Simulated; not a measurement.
Elastic constant C12 (GPa) of solids drawn from the class of intermetallic compounds, at two levels: PBE (plane waves, PAW), and LDA (PAW).

```json
[
 {"solid": "antifluorite Mg2Ge", "PBE": "20.6", "LDA": "24.4"},
 {"solid": "L1₂ (Cu3Au-type) Cu3Au", "PBE": "122", "LDA": "?"},
 {"solid": "L1₀ (CuAu-type) FePt", "PBE": "77.9", "LDA": "95.7"},
 {"solid": "L1₂ (Cu3Au-type) Pt3Ti", "PBE": "181", "LDA": "219"},
 {"solid": "CsCl-type PdIn", "PBE": "101", "LDA": "140"},
 {"solid": "L1₂ (Cu3Au-type) Ni3Fe", "PBE": "153", "LDA": "202"},
 {"solid": "L1₀ (CuAu-type) CuAu", "PBE": "128", "LDA": "172"},
 {"solid": "fluorite AuAl2", "PBE": "87.6", "LDA": "101"},
 {"solid": "CsCl-type CuZn", "PBE": "109", "LDA": "148"},
 {"solid": "fluorite PtAl2", "PBE": "108", "LDA": "121"}
]
```

**Question.** Estimate the withheld LDA value from the other rows.

**Answer.** One way: carry over the typical ratio. The ratios LDA / PBE of the other rows, in order: 1.120, 1.153, 1.184, 1.210, 1.228, 1.320, 1.344, 1.358, 1.386; median 1.228. L1₂ (Cu3Au-type) Cu3Au: 122 × 1.228 = 150 GPa; the run gives 166 GPa. The ratios spread from 1.120 to 1.386, so such an estimate is rough.

Over all 10 rows LDA is the larger in 10.

The program's runs of these crystals have no spin polarisation, but for L1₀ (CuAu-type) FePt, L1₂ (Cu3Au-type) Ni3Fe.

Density-functional runs with spin start from parallel moments for L1₀ (CuAu-type) FePt, parallel moments for L1₂ (Cu3Au-type) Ni3Fe.

Spin–orbit coupling is left out, also for the solids with elements from indium on (L1₂ (Cu3Au-type) Cu3Au, L1₀ (CuAu-type) FePt, L1₂ (Cu3Au-type) Pt3Ti, CsCl-type PdIn, L1₀ (CuAu-type) CuAu, fluorite AuAl2, fluorite PtAl2); its size isn't shown.

For the two L1₀ solids, C12 refers to the axes of the two-atom primitive tetragonal cell, turned by 45° about c from those of the four-atom face-centred cell, in which C12 would differ. Each level is taken at its own relaxed cell. The program's density-functional and Hartree–Fock values are scalar-relativistic unless marked +SOC, with PAW data made under PBE.
